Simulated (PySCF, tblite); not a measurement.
# C6H13NO: Lewis adducts, NMR shifts

What do calculations give for the Lewis adducts, NMR shifts of C6H13NO (`CCCNC(=O)CC`)?

Programs: tblite 0.8.0 and PySCF 2.14.0, with routines of our own; each step states its level. All values are computed. Atoms count from 0.

## 1. The system as given

21 atoms, charge 0, multiplicity 1; geometry from: start built from the parent or by distance geometry.

## 2. Geometry optimisation with GFN2-xTB

What the job is given:

```
{"job": {"kind": "relax", "xc": "GFN2-xTB", "basis": "xTB"}, "charge": 0, "multiplicity": 1}
C      3.419500    -0.263500    -0.764600
C      1.877300    -0.318600    -0.873600
C      1.280500    -0.692500     0.497900
N     -0.181600    -0.767500     0.381600
C     -0.992900     0.327300     0.497900
O     -0.577700     1.460600     0.685400
C     -2.457000     0.006500     0.286000
C     -3.333600     1.237100     0.404100
H      3.839500    -0.008800    -1.735300
H      3.812800    -1.221700    -0.441000
H      3.711000     0.501500    -0.046800
H      1.594500    -1.079700    -1.602500
H      1.490500     0.639100    -1.185300
H      1.530000     0.064400     1.240200
H      1.620200    -1.640500     0.842300
H     -0.591700    -1.663100     0.142800
H     -2.750000    -0.721700     1.063800
H     -2.588500    -0.472800    -0.691800
H     -4.396700     0.958300     0.266100
H     -3.236200     1.707600     1.388700
H     -3.087800     1.981800    -0.357100
```

On the command line:

```console
$ OMP_NUM_THREADS=1 python redox_run.py task.json out
```

This one command runs all jobs of the session in turn.

The log of the run:

```text
step      E/eV     max force
  0    -720.48648    1.517
  1    -720.54787    0.958
  2    -720.55706    0.643
  3    -720.56435    0.204
  4    -720.56774    0.134
  5    -720.56893    0.112
  6    -720.57029    0.113
  7    -720.57119    0.083
  8    -720.57172    0.056
  9    -720.57204    0.056
 10    -720.57239    0.056
 11    -720.57279    0.061
 12    -720.57318    0.041
 13    -720.57352    0.043
 14    -720.57385    0.048
 15    -720.57420    0.056
 16    -720.57462    0.058
 17    -720.57509    0.058
 18    -720.57559    0.053
 19    -720.57606    0.048
 20    -720.57648    0.045
 21    -720.57687    0.048
 22    -720.57727    0.043
 23    -720.57763    0.041
 24    -720.57790    0.039
 25    -720.57810    0.040
 26    -720.57830    0.037
 27    -720.57853    0.032
 28    -720.57878    0.035
 29    -720.57901    0.028
 30    -720.57920    0.035
 31    -720.57937    0.035
 32    -720.57955    0.036
 33    -720.57977    0.044
 34    -720.58004    0.052
 35    -720.58037    0.053
 36    -720.58074    0.053
 37    -720.58112    0.052
 38    -720.58152    0.045
 39    -720.58196    0.062
 40    -720.58244    0.069
 41    -720.58288    0.052
 42    -720.58320    0.042
 43    -720.58348    0.046
 44    -720.58380    0.059
 45    -720.58413    0.058
 46    -720.58449    0.060
 47    -720.58489    0.047
 48    -720.58552    0.083
 49    -720.58579    0.070
 50    -720.58623    0.040
 51    -720.58646    0.033
 52    -720.58670    0.043
 53    -720.58692    0.078
 54    -720.58710    0.036
 55    -720.58729    0.028
 56    -720.58745    0.028
 57    -720.58759    0.024
 58    -720.58773    0.027
 59    -720.58785    0.020
 60    -720.58794    0.022
 61    -720.58803    0.023
 62    -720.58810    0.020
 63    -720.58816    0.016
 64    -720.58821    0.017
 65    -720.58827    0.019
 66    -720.58837    0.024
 67    -720.58849    0.031
 68    -720.58863    0.029
 69    -720.58878    0.024
 70    -720.58896    0.027
 71    -720.58914    0.029
 72    -720.58931    0.029
 73    -720.58945    0.030
 74    -720.58958    0.027
 75    -720.58972    0.028
 76    -720.58985    0.023
 77    -720.58995    0.042
 78    -720.59002    0.015
 79    -720.59005    0.013
 80    -720.59008    0.011
 81    -720.59010    0.008
```

Along the way: (not every step is listed)

| step | energy from step 0 (eV) | largest force (eV/Å) |
| --- | --- | --- |
| 0 | 0.0000 | 1.5173 |
| 1 | -0.0614 | 0.9576 |
| 2 | -0.0706 | 0.6428 |
| 3 | -0.0779 | 0.2044 |
| 4 | -0.0813 | 0.1336 |
| 5 | -0.0824 | 0.1115 |
| 6 | -0.0838 | 0.1130 |
| 7 | -0.0847 | 0.0827 |
| 8 | -0.0852 | 0.0561 |
| 14 | -0.0874 | 0.0476 |
| 20 | -0.0900 | 0.0450 |
| 26 | -0.0918 | 0.0366 |
| 32 | -0.0931 | 0.0364 |
| 38 | -0.0950 | 0.0447 |
| 44 | -0.0973 | 0.0589 |
| 50 | -0.0997 | 0.0397 |
| 56 | -0.1010 | 0.0283 |
| 62 | -0.1016 | 0.0198 |
| 68 | -0.1021 | 0.0295 |
| 74 | -0.1031 | 0.0273 |
| 76 | -0.1034 | 0.0229 |
| 77 | -0.1035 | 0.0422 |
| 78 | -0.1035 | 0.0145 |
| 79 | -0.1036 | 0.0127 |
| 80 | -0.1036 | 0.0112 |
| 81 | -0.1036 | 0.0084 |

Close pairs (by a distance rule), those that changed most:

| bond | before (Å) | after (Å) | change (Å) |
| --- | --- | --- | --- |
| C2–H14 | 1.064 | 1.096 | +0.031 |
| C0–C1 | 1.547 | 1.523 | -0.025 |
| C2–N3 | 1.469 | 1.445 | -0.024 |
| C7–H18 | 1.108 | 1.087 | -0.021 |
| C1–H12 | 1.079 | 1.092 | +0.013 |
| N3–C4 | 1.368 | 1.356 | -0.012 |
| C1–C2 | 1.542 | 1.530 | -0.012 |
| C6–H16 | 1.105 | 1.093 | -0.012 |

The end geometry stands in the next job.

## 3. Harmonic vibrations with GFN2-xTB

What the job is given:

```
{"job": {"kind": "ir", "xc": "GFN2-xTB", "basis": "xTB"}, "charge": 0, "multiplicity": 1}
C      3.447625    -0.292388    -0.761524
C      1.938599    -0.414903    -0.922531
C      1.243925    -0.590089     0.429185
N     -0.190302    -0.693820     0.286915
C     -1.040624     0.300238     0.642699
O     -0.672199     1.314086     1.192739
C     -2.497080    -0.008539     0.320210
C     -3.363221     1.238249     0.433128
H      3.924670    -0.180811    -1.731938
H      3.853756    -1.178064    -0.277857
H      3.694707     0.574396    -0.153872
H      1.705557    -1.271432    -1.561084
H      1.545641     0.481868    -1.405440
H      1.429834     0.279619     1.063027
H      1.623150    -1.486322     0.932342
H     -0.545146    -1.489827    -0.218928
H     -2.840340    -0.767343     1.028695
H     -2.564014    -0.430856    -0.684941
H     -4.409538     0.995469     0.265272
H     -3.251786     1.675233     1.421401
H     -3.051055     1.979121    -0.298441
```

The log of the run:

```text
mode    cm-1     km/mol
  1     -17.9      0.35
  2      43.2      2.39
  3      66.9      1.42
  4      76.6      4.03
  5     175.9      1.50
  6     198.2      1.18
  7     227.9      0.39
  8     275.4      3.58
  9     307.1      9.89
 10     349.7      1.22
 11     449.4     82.28
 12     510.9     21.75
 13     579.5      0.86
 14     645.6      3.42
 15     786.5     11.49
 16     821.2     23.82
 17     866.2      7.58
 18     923.8     16.12
 19     935.2      8.58
 20    1039.2      2.10
 21    1058.0      3.44
 22    1067.4     10.93
 23    1095.8      1.15
 24    1116.8      4.95
 25    1122.7     16.91
 26    1142.7      5.12
 27    1198.4     64.54
 28    1233.3     32.75
 29    1236.3      6.00
 30    1268.5      8.42
 31    1296.3      3.51
 32    1319.4     12.89
 33    1355.8      0.48
 34    1409.1      3.47
 35    1414.2      4.14
 36    1427.5    233.61
 37    1453.2      3.51
 38    1454.5      1.99
 39    1486.6      2.66
 40    1493.0      0.15
 41    1499.4      5.49
 42    1500.8      3.17
 43    1503.3      2.85
 44    1752.9    447.39
 45    2926.3     46.03
 46    2956.1     30.48
 47    2960.2     38.70
 48    2970.9     30.00
 49    2989.4     27.09
 50    2991.8     17.51
 51    3034.4     51.09
 52    3038.3     46.10
 53    3042.2     40.53
 54    3046.3     26.05
 55    3047.9     30.02
 56    3059.5     16.72
 57    3454.5      2.56
ZPE 482.815  H(298)-E 512.873  G(298)-E 389.928 kJ/mol  S 412.36 J/(mol K)
```

The strongest bands and the atoms that carry them (share of the mass-weighted mode):

| cm⁻¹ | km/mol | atoms |
| --- | --- | --- |
| 449 | 82.3 | H15 58 %, C4 13 %, N3 11 % |
| 1198 | 64.5 | H15 40 %, C4 14 %, C2 13 % |
| 1428 | 233.6 | N3 38 %, H15 26 %, C4 18 % |
| 1753 | 447.4 | C4 64 %, O5 33 % |
| 2926 | 46.0 | H14 92 % |
| 3034 | 51.1 | H9 87 % |
| 3038 | 46.1 | H18 92 % |
| 3042 | 40.5 | H8 71 %, H10 20 % |

## 4. Relaxing the molecule at PBE0-D3(BJ)/ma-def2-SVP

Settings changed since step 3:

```diff
@@ -1,2 +1,2 @@
-{"job": {"kind": "ir", "xc": "GFN2-xTB", "basis": "xTB"}, "charge": 0, "multiplicity": 1}
+{"job": {"xc": "PBE0", "basis": "ma-def2-SVP", "d3": "d3bj", "grid": 1, "kind": "geom"}, "charge": 0, "multiplicity": 1}
 C      3.447625    -0.292388    -0.761524
```

The log of the run:

```text
step   0  E = -365.79926961  max force = 0.017346
step   1  E = -365.80131971  max force = 0.003310
step   2  E = -365.80140929  max force = 0.000368
step   3  E = -365.80145172  max force = 0.001866
step   4  E = -365.80138443  max force = 0.003777
step   5  E = -365.80147060  max force = 0.001684
step   6  E = -365.80151258  max force = 0.000230
step   7  E = -365.80155721  max force = 0.000842
step   8  E = -365.80163940  max force = 0.001103
step   9  E = -365.80181829  max force = 0.001550
step  10  E = -365.80115499  max force = 0.002390
step  11  E = -365.80163495  max force = 0.001003
step  12  E = -365.80175533  max force = 0.000830
step  13  E = -365.80180283  max force = 0.000800
step  14  E = -365.80178217  max force = 0.003074
step  15  E = -365.80182385  max force = 0.000643
step  16  E = -365.80181708  max force = 0.000212
step  17  E = -365.80181255  max force = 0.000045
step  18  E = -365.80181553  max force = 0.000066
step  19  E = -365.80181465  max force = 0.000041
optimisation converged
```

It took 5.1 min on 1 thread of Arm Neoverse V2, shared host; peak memory 0.9 GiB.

Relaxation path: (the energy doesn't fall at every step)

| step | energy from step 0 (eV) | largest force component (eV/Å) |
| --- | --- | --- |
| 0 | 0.0000 | 0.8920 |
| 1 | -0.0558 | 0.1702 |
| 2 | -0.0582 | 0.0189 |
| 3 | -0.0594 | 0.0960 |
| 4 | -0.0575 | 0.1942 |
| 5 | -0.0599 | 0.0866 |
| 6 | -0.0610 | 0.0118 |
| 7 | -0.0622 | 0.0433 |
| 8 | -0.0645 | 0.0567 |
| 9 | -0.0694 | 0.0797 |
| 10 | -0.0513 | 0.1229 |
| 11 | -0.0644 | 0.0516 |
| 12 | -0.0676 | 0.0427 |
| 13 | -0.0689 | 0.0411 |
| 14 | -0.0684 | 0.1581 |
| 15 | -0.0695 | 0.0331 |
| 16 | -0.0693 | 0.0109 |
| 17 | -0.0692 | 0.0023 |
| 18 | -0.0693 | 0.0034 |
| 19 | -0.0693 | 0.0021 |

Distances of close pairs at the start and the end, largest changes first:

| bond | before (Å) | after (Å) | change (Å) |
| --- | --- | --- | --- |
| C0–H10 | 1.087 | 1.102 | +0.015 |
| C0–H9 | 1.088 | 1.102 | +0.015 |
| C7–H20 | 1.087 | 1.101 | +0.014 |
| C0–H8 | 1.087 | 1.100 | +0.013 |
| C7–H18 | 1.087 | 1.100 | +0.013 |
| C7–H19 | 1.086 | 1.099 | +0.013 |
| C6–H16 | 1.093 | 1.105 | +0.011 |
| C1–H11 | 1.093 | 1.104 | +0.011 |

The final coordinates are the input of the step that follows.

| at the end point | value |
| --- | --- |
| point group (found at 0.08 Å tolerance) | C1 |
| rotational constants (GHz, main isotopes) | 5.322, 0.848, 0.813 |
| dipole moment (D) | 3.62 |

## 5. Single point (C6H13NO): wB97X-D3(BJ)/ma-def2-SVP

Geometry: PBE0-D3(BJ)/ma-def2-SVP.

What the job is given:

```
{"job": {"kind": "sp", "xc": "wB97X", "basis": "ma-def2-SVP", "d3": "d3bj", "grid": 2}, "charge": 0, "multiplicity": 1}
C      3.428574     0.132314    -0.556051
C      1.933780    -0.049153    -0.760652
C      1.259176    -0.715166     0.433177
N     -0.167789    -0.878414     0.279645
C     -1.044535     0.112781     0.594406
O     -0.677429     1.187749     1.037030
C     -2.512094    -0.228219     0.407362
C     -3.348284     0.980895     0.028057
H      3.897179     0.616987    -1.425519
H      3.937252    -0.833437    -0.401649
H      3.636664     0.760845     0.324494
H      1.744417    -0.651598    -1.666272
H      1.451187     0.927719    -0.925319
H      1.425062    -0.104802     1.334730
H      1.703482    -1.706450     0.621228
H     -0.523735    -1.718472    -0.155123
H     -2.858390    -0.639630     1.372184
H     -2.625969    -1.040478    -0.329811
H     -4.418083     0.727398     0.001187
H     -3.196630     1.791354     0.754393
H     -3.063569     1.367738    -0.962134
```

The log of the run:

```text
coarse grid: 16728 points
cycle   1  E = -366.1846687886  dE =  1.211e+00  |g| = 8.303e-01  |ddm| = 5.026e+00
cycle   2  E = -366.0663252884  dE =  1.183e-01  |g| = 1.211e+00  |ddm| = 3.812e+00
cycle   3  E = -366.3375558209  dE = -2.712e-01  |g| = 6.470e-02  |ddm| = 2.477e+00
cycle   4  E = -366.3384301698  dE = -8.743e-04  |g| = 4.083e-02  |ddm| = 1.439e-01
cycle   5  E = -366.3387886753  dE = -3.585e-04  |g| = 7.277e-03  |ddm| = 6.985e-02
cycle   6  E = -366.3388086661  dE = -1.999e-05  |g| = 3.213e-03  |ddm| = 2.586e-02
cycle   7  E = -366.3388126598  dE = -3.994e-06  |g| = 1.065e-03  |ddm| = 1.411e-02
final grid: 159288 points
cycle   8  E = -366.3867341497  dE = -2.578e-05  |g| = 6.176e-03  |ddm| = 4.536e-02
cycle   9  E = -366.3867304978  dE =  3.652e-06  |g| = 7.991e-03  |ddm| = 1.695e-02
cycle  10  E = -366.3867420303  dE = -1.153e-05  |g| = 5.197e-04  |ddm| = 1.053e-02
cycle  11  E = -366.3867421045  dE = -7.419e-08  |g| = 2.365e-04  |ddm| = 9.513e-04
cycle  12  E = -366.3867421237  dE = -1.924e-08  |g| = 4.565e-05  |ddm| = 8.257e-04
cycle  13  E = -366.3867421249  dE = -1.251e-09  |g| = 3.019e-05  |ddm| = 2.045e-04
converged SCF energy = -366.3867421249
```

Wall time 13 s (1 thread of Arm Neoverse V2, shared host); peak memory 1 GiB.

## 6. Relaxing the molecule with GFN2-xTB

This step treats C6H14NO−, `CCCN[C@H]([O-])CC`.

What the job is given:

```
{"job": {"kind": "relax", "xc": "GFN2-xTB", "basis": "xTB"}, "charge": -1, "multiplicity": 1}
C      3.444800     0.126200    -0.561300
C      1.923100    -0.040500    -0.783700
C      1.276600    -0.722800     0.436400
N     -0.170300    -0.863800     0.259000
C     -1.047800     0.108900     0.605700
O     -0.688400     1.186000     1.028300
C     -2.511700    -0.222400     0.396400
C     -3.336800     0.989900     0.033100
H      3.906200     0.610100    -1.426700
H      3.927900    -0.836100    -0.396300
H      3.629700     0.756900     0.317600
H      1.736000    -0.658300    -1.666400
H      1.440000     0.930100    -0.908700
H      1.432500    -0.106700     1.325900
H      1.696000    -1.689500     0.621700
H     -0.530100    -1.716600    -0.134100
H     -2.857200    -0.633500     1.375200
H     -2.629500    -1.051900    -0.333300
H     -4.420200     0.733300     0.009600
H     -3.187300     1.794200     0.763200
H     -3.071100     1.380300    -0.957000
H     -0.991700     0.435300    -0.460600
```

The log of the run:

```text
step      E/eV     max force
  0    -734.66722   10.141
  1    -736.83717    5.095
  2    -737.56878    2.789
  3    -738.08369    1.165
  4    -738.16653    1.004
  5    -738.27223    0.478
  6    -738.28905    0.400
  7    -738.31548    0.426
  8    -738.33792    0.454
  9    -738.36187    0.348
 10    -738.37817    0.294
 11    -738.39016    0.205
 12    -738.39810    0.204
 13    -738.40481    0.209
 14    -738.41108    0.183
 15    -738.41716    0.180
 16    -738.42295    0.191
 17    -738.42838    0.169
 18    -738.43329    0.198
 19    -738.43766    0.154
 20    -738.44127    0.119
 21    -738.44419    0.108
 22    -738.44674    0.110
 23    -738.44887    0.082
 24    -738.45052    0.086
 25    -738.45183    0.070
 26    -738.45293    0.068
 27    -738.45388    0.062
 28    -738.45470    0.067
 29    -738.45547    0.068
 30    -738.45628    0.060
 31    -738.45710    0.059
 32    -738.45786    0.065
 33    -738.45862    0.074
 34    -738.45947    0.071
 35    -738.46050    0.073
 36    -738.46166    0.087
 37    -738.46279    0.077
 38    -738.46389    0.085
 39    -738.46501    0.087
 40    -738.46614    0.072
 41    -738.46718    0.076
 42    -738.46812    0.061
 43    -738.46897    0.081
 44    -738.46981    0.089
 45    -738.47065    0.073
 46    -738.47150    0.064
 47    -738.47233    0.061
 48    -738.47313    0.071
 49    -738.47390    0.077
 50    -738.47476    0.059
 51    -738.47581    0.084
 52    -738.47696    0.083
 53    -738.47796    0.061
 54    -738.47869    0.055
 55    -738.47933    0.058
 56    -738.48000    0.061
 57    -738.48056    0.045
 58    -738.48095    0.052
 59    -738.48123    0.042
 60    -738.48152    0.047
 61    -738.48178    0.037
 62    -738.48198    0.034
 63    -738.48217    0.028
 64    -738.48239    0.039
 65    -738.48267    0.043
 66    -738.48293    0.035
 67    -738.48313    0.028
 68    -738.48329    0.028
 69    -738.48350    0.031
 70    -738.48380    0.037
 71    -738.48419    0.051
 72    -738.48462    0.050
 73    -738.48506    0.051
 74    -738.48553    0.052
 75    -738.48598    0.040
 76    -738.48637    0.038
 77    -738.48674    0.035
 78    -738.48714    0.048
 79    -738.48755    0.050
 80    -738.48788    0.036
 81    -738.48809    0.026
 82    -738.48825    0.033
 83    -738.48841    0.040
 84    -738.48860    0.030
 85    -738.48874    0.022
 86    -738.48881    0.022
 87    -738.48891    0.022
 88    -738.48899    0.020
 89    -738.48908    0.023
 90    -738.48916    0.018
 91    -738.48922    0.018
 92    -738.48927    0.018
 93    -738.48933    0.021
 94    -738.48938    0.023
 95    -738.48943    0.017
 96    -738.48947    0.013
 97    -738.48950    0.013
 98    -738.48953    0.012
 99    -738.48956    0.014
100    -738.48960    0.016
101    -738.48964    0.019
102    -738.48971    0.020
103    -738.48980    0.023
104    -738.48990    0.020
105    -738.48999    0.018
106    -738.49005    0.018
107    -738.49011    0.015
108    -738.49018    0.014
109    -738.49023    0.012
110    -738.49027    0.011
111    -738.49029    0.011
112    -738.49032    0.009
```

Relaxation path: (not every step is listed)

| step | energy from step 0 (eV) | largest force (eV/Å) |
| --- | --- | --- |
| 0 | 0.0000 | 10.1413 |
| 1 | -2.1699 | 5.0952 |
| 2 | -2.9016 | 2.7889 |
| 3 | -3.4165 | 1.1650 |
| 4 | -3.4993 | 1.0042 |
| 5 | -3.6050 | 0.4785 |
| 6 | -3.6218 | 0.4004 |
| 7 | -3.6483 | 0.4264 |
| 8 | -3.6707 | 0.4542 |
| 17 | -3.7612 | 0.1695 |
| 26 | -3.7857 | 0.0676 |
| 35 | -3.7933 | 0.0729 |
| 44 | -3.8026 | 0.0894 |
| 53 | -3.8107 | 0.0611 |
| 62 | -3.8148 | 0.0336 |
| 71 | -3.8170 | 0.0511 |
| 80 | -3.8207 | 0.0355 |
| 89 | -3.8219 | 0.0234 |
| 98 | -3.8223 | 0.0124 |
| 107 | -3.8229 | 0.0150 |
| 108 | -3.8230 | 0.0137 |
| 109 | -3.8230 | 0.0124 |
| 110 | -3.8230 | 0.0108 |
| 111 | -3.8231 | 0.0106 |
| 112 | -3.8231 | 0.0094 |

Distances of close pairs at the start and the end, largest changes first:

| bond | before (Å) | after (Å) | change (Å) |
| --- | --- | --- | --- |
| N3–C4 | 1.355 | 1.544 | +0.189 |
| C4–O5 | 1.212 | 1.280 | +0.069 |
| C4–C6 | 1.515 | 1.573 | +0.058 |
| C4–H21 | 1.117 | 1.171 | +0.054 |
| C2–H14 | 1.070 | 1.103 | +0.033 |
| C2–N3 | 1.465 | 1.437 | -0.027 |
| C6–H16 | 1.116 | 1.091 | -0.025 |
| C0–C1 | 1.547 | 1.523 | -0.024 |

The next job starts from the end point, and lists it.

## 7. Infrared spectrum with GFN2-xTB

What the job is given:

```
{"job": {"kind": "ir", "xc": "GFN2-xTB", "basis": "xTB"}, "charge": -1, "multiplicity": 1}
C      3.484194     0.048613    -0.420859
C      2.028040    -0.204607    -0.788194
C      1.198713    -0.668423     0.420717
N     -0.186577    -0.939535     0.150753
C     -1.039781     0.346560     0.183417
O     -0.663476     1.195953     1.064047
C     -2.501362    -0.212043     0.347545
C     -3.504577     0.926824     0.275353
H      4.058812     0.377986    -1.287895
H      3.940992    -0.861661    -0.031584
H      3.545617     0.815922     0.347558
H      1.977074    -0.964423    -1.578218
H      1.577011     0.711522    -1.172257
H      1.167803     0.132166     1.171874
H      1.670678    -1.564717     0.858065
H     -0.297530    -1.381793    -0.759657
H     -2.551124    -0.693004     1.325615
H     -2.707928    -0.964183    -0.421723
H     -4.518292     0.602009     0.526911
H     -3.188704     1.698672     0.974044
H     -3.515932     1.358667    -0.726009
H     -1.002928     0.748679    -0.915699
```

The log of the run:

```text
mode    cm-1     km/mol
  1      43.2      9.80
  2      65.8      3.28
  3      71.5      1.35
  4      94.0      4.23
  5     177.3      5.36
  6     212.3      3.59
  7     226.5      0.13
  8     266.7      6.99
  9     284.8     14.14
 10     321.9     11.44
 11     478.5      7.87
 12     510.1      4.47
 13     535.3     26.67
 14     765.4     90.34
 15     776.8     30.29
 16     804.2     66.99
 17     838.2     16.05
 18     875.2     82.50
 19     911.5     11.57
 20     925.0     35.75
 21    1017.2      7.55
 22    1069.4     52.93
 23    1078.5      7.51
 24    1088.1     25.78
 25    1096.1      6.61
 26    1120.0      4.64
 27    1139.7    122.35
 28    1227.8      7.39
 29    1237.1      6.17
 30    1260.6     11.26
 31    1262.1     84.66
 32    1293.9     66.45
 33    1299.6     67.03
 34    1314.9    113.45
 35    1340.5      2.39
 36    1364.7      7.32
 37    1380.9     18.91
 38    1400.1     17.76
 39    1406.5    230.41
 40    1454.8     49.88
 41    1486.9      3.52
 42    1496.0      1.18
 43    1500.6      2.96
 44    1509.0      0.26
 45    1514.0      0.34
 46    1515.0      2.51
 47    2001.5    601.31
 48    2805.6    178.94
 49    2892.1     31.92
 50    2903.1    119.45
 51    2910.5    111.56
 52    2932.9    154.89
 53    2977.7     37.46
 54    2978.9     73.67
 55    2990.1    112.86
 56    2991.3     43.87
 57    3001.5    113.35
 58    3026.1     24.23
 59    3032.4     41.99
 60    3298.6     81.20
ZPE 501.239  H(298)-E 531.190  G(298)-E 409.433 kJ/mol  S 408.37 J/(mol K)
```

Which atoms move in the most intense modes:

| cm⁻¹ | km/mol | atoms |
| --- | --- | --- |
| 1140 | 122.3 | N3 38 %, C2 32 % |
| 1315 | 113.5 | H21 43 %, C4 17 %, H16 10 % |
| 1406 | 230.4 | H21 24 %, C4 22 %, H15 12 % |
| 2002 | 601.3 | H21 95 % |
| 2806 | 178.9 | H14 93 % |
| 2903 | 119.5 | H17 91 % |
| 2933 | 154.9 | H18 90 % |
| 3002 | 113.3 | H9 55 %, H12 37 % |

(Part 1 of 3 ends here.)
